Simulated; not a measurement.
## Rock-salt SrSe

Computed with r²SCANh (plane waves, PAW).

Numerical settings: plane-wave cutoff 520 eV, 8×8×8 k mesh, Fermi–Dirac smearing 0.01 eV, scalar-relativistic PAW data made under PBE.

Cell (relaxed at this level):

```
CELL_PARAMETERS angstrom
      0.00000     3.13467     3.13467
      3.13467     0.00000     3.13467
      3.13467     3.13467     0.00000
ATOMIC_POSITIONS crystal
  Sr 0.00000 0.00000 0.00000
  Se 0.50000 0.50000 0.50000
```

| Property | Result |
|---|---|
| bulk modulus B0 | 45.3 GPa |
| band gap | 3.21 eV (on the SCF k mesh) |
| smallest direct gap on the k points sampled | 3.82 eV |
| Γ–Γ gap | 4.18 eV |
| pressure derivative B′ of the bulk modulus | 4.3 |

Spin–orbit coupling is not included.

Computed values are for the static lattice.

The result took about 16 core-minutes (a rough figure).
